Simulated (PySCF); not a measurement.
**C5H12S (SMILES CC(C)(C)CS): levels of theory compared**

Wanted: a comparison of 3 runs (HF/STO-3G, HF/3-21G, B3LYP/6-31G*) of C5H12S. The job is set up through a Python script.

Program for the calculation: PySCF 2.14.0.

**1. The system as given**

The species is C5H12S (18 atoms), meant as a singlet with charge 0. SMILES: `CC(C)(C)CS`. The S6–H18 distance was set to 2.926 Å, away from the relaxed value. At this shape a bond of the SMILES string is far longer than usual.

Bond lengths: C1–C2 1.530 Å, C2–C3 1.532 Å, C2–C4 1.528 Å, C2–C5 1.533 Å, C5–S6 1.826 Å, C1–H7 1.087 Å, C1–H8 1.088 Å, C1–H9 1.089 Å, C3–H10 1.088 Å, C3–H11 1.087 Å, C3–H12 1.088 Å, C4–H13 1.088 Å, C4–H14 1.087 Å, C4–H15 1.087 Å, C5–H16 1.090 Å, C5–H17 1.090 Å. Some angles: C1–C2–C3 109.3°, C1–C2–C4 109.8°, C1–C2–C5 110.7°, C3–C2–C4 109.7°, C3–C2–C5 107.4°, C4–C2–C5 109.9°, C2–C5–S6 115.3°, C2–C1–H7 110.1°, C2–C1–H8 110.8°, C2–C1–H9 110.8°.

**2. A single-point energy at HF/STO-3G (run 1)**

The input, job.py:

```python
from pyscf import gto, scf

molecule = gto.Mole()
molecule.atom = '''
C    0.123035   0.074843  -0.490563
C    0.958215   1.338173  -0.275963
C    2.323005   0.949773   0.302187
C    1.150235   2.064933  -1.606703
C    0.281205   2.271403   0.735087
S   -1.374935   2.873193   0.254587
H    0.659505  -0.622927  -1.129053
H   -0.821945   0.312973  -0.973903
H   -0.081675  -0.419067   0.457967
H    2.930965   1.833383   0.483347
H    2.854335   0.305703  -0.394353
H    2.205555   0.414713   1.242227
H    1.794645   2.932083  -1.479633
H    1.604395   1.401943  -2.338733
H    0.193045   2.404393  -1.995493
H    0.181905   1.789463   1.707977
H    0.869235   3.181543   0.854607
H   -2.784090   0.344180   0.682110
'''
molecule.spin = 0
molecule.max_memory = 1860
molecule.basis = 'sto-3g'
molecule.verbose = 4
molecule.build()

mf = scf.RHF(molecule)
mf.conv_tol = 1e-10
mf.kernel()
if not mf.converged:
    mf = mf.newton().run(mf.mo_coeff, mf.mo_occ)

etot = mf.e_tot
print('E(%s) = %.9f' % ('HF', etot))
```

The run is started by

```console
OMP_NUM_THREADS=1 python job.py
```

Output:

```text
PySCF version 2.14.0

[... 80 lines left out ...]
converged SCF energy = -586.895895812283
E(HF) = -586.895895812
```

Wall time 1.4 s (1 thread of Intel Xeon at 2.70GHz, shared host); peak memory 0.1 GiB.

**3. The energy at HF/3-21G (run 2)**

The input, input.py:

```python
from pyscf import gto

system = gto.M(
    atom='''
C        0.123035       0.074843      -0.490563
C        0.958215       1.338173      -0.275963
C        2.323005       0.949773       0.302187
C        1.150235       2.064933      -1.606703
C        0.281205       2.271403       0.735087
S       -1.374935       2.873193       0.254587
H        0.659505      -0.622927      -1.129053
H       -0.821945       0.312973      -0.973903
H       -0.081675      -0.419067       0.457967
H        2.930965       1.833383       0.483347
H        2.854335       0.305703      -0.394353
H        2.205555       0.414713       1.242227
H        1.794645       2.932083      -1.479633
H        1.604395       1.401943      -2.338733
H        0.193045       2.404393      -1.995493
H        0.181905       1.789463       1.707977
H        0.869235       3.181543       0.854607
H       -2.784090       0.344180       0.682110
''',
    verbose=3,
    max_memory=1860,
    basis='3-21g',
)

mf = system.RHF()
mf.conv_tol = 1e-10
mf.kernel()
if not mf.converged:
    mf = mf.newton().run(mf.mo_coeff, mf.mo_occ)

etot = mf.e_tot
print('E(%s) = %.9f' % ('HF', etot))
```

The run is started by

```console
OMP_NUM_THREADS=1 python input.py
```

Output:

```text
converged SCF energy = -590.609143231637
E(HF) = -590.609143232
```

Run time: 2 s. Hardware: 1 thread of Intel Xeon at 2.70GHz, shared host; peak memory 0.16 GiB.

**4. A single-point energy at B3LYP/6-31G(d) (spherical functions) (run 3)**

The input, input.py:

```python
from pyscf import gto, dft

mol = gto.M(
    atom=[
    ('C', (0.123035, 0.074843, -0.490563)),
    ('C', (0.958215, 1.338173, -0.275963)),
    ('C', (2.323005, 0.949773, 0.302187)),
    ('C', (1.150235, 2.064933, -1.606703)),
    ('C', (0.281205, 2.271403, 0.735087)),
    ('S', (-1.374935, 2.873193, 0.254587)),
    ('H', (0.659505, -0.622927, -1.129053)),
    ('H', (-0.821945, 0.312973, -0.973903)),
    ('H', (-0.081675, -0.419067, 0.457967)),
    ('H', (2.930965, 1.833383, 0.483347)),
    ('H', (2.854335, 0.305703, -0.394353)),
    ('H', (2.205555, 0.414713, 1.242227)),
    ('H', (1.794645, 2.932083, -1.479633)),
    ('H', (1.604395, 1.401943, -2.338733)),
    ('H', (0.193045, 2.404393, -1.995493)),
    ('H', (0.181905, 1.789463, 1.707977)),
    ('H', (0.869235, 3.181543, 0.854607)),
    ('H', (-2.784090, 0.344180, 0.682110)),
],
    max_memory=1860,
    verbose=4,
    basis='6-31g*',
    spin=0,
)

mf = dft.RKS(mol, xc='b3lyp')
mf.conv_tol = 1e-10
mf.grids.level = 5
mf.kernel()
if not mf.converged:
    mf = mf.newton().run(mf.mo_coeff, mf.mo_occ)

e_final = mf.e_tot
print('E = %.10f Eh' % e_final)
```

The run is started by

```console
OMP_NUM_THREADS=1 python input.py
```

Output:

```text
PySCF version 2.14.0

[... 67 lines left out ...]
WARN: HOMO -0.0602527565034841 == LUMO -0.0593811530354406
[... 30 lines left out ...]
converged SCF energy = -595.782561568499
E = -595.7825615685 Eh
```

Run time: 61 s. Hardware: 1 thread of Intel Xeon at 2.70GHz, shared host; peak memory 0.63 GiB.

**5. All runs side by side**

```
run                               level  integration grid  energy (Eh)  dipole moment (D)  HOMO energy (eV)  LUMO energy (eV)  wall time
  1                           HF/STO-3G                 –  -586.895896               1.42             -4.78              1.71      1.4 s
  2                            HF/3-21G                 –  -590.609143               2.09             -8.62             -1.76        2 s
  3  B3LYP/6-31G* (spherical functions)                 5  -595.782562               1.95             -6.50             -4.83       61 s
```

**6. Summary of results**

```
            quantity          value
 run 3: total energy  -595.78256 Eh
run 3: dipole moment         1.95 D
  run 3: HOMO energy       -6.50 eV
  run 3: LUMO energy       -4.83 eV
run 3: HOMO–LUMO gap        1.67 eV
```

The dipole moment (its size) runs from 1.42 D (HF/STO-3G) to 2.09 D (HF/3-21G). The HOMO–LUMO gap runs from 1.67 eV (B3LYP/6-31G*) to 6.85 eV (HF/3-21G). The two ends differ in method and basis. In run 1 the basis is minimal, so the values are rough. In runs 1, 2, 3 a closed-shell determinant meets a far-stretched bond, which it describes badly. All runs together took 65 s, the longest 61 s.
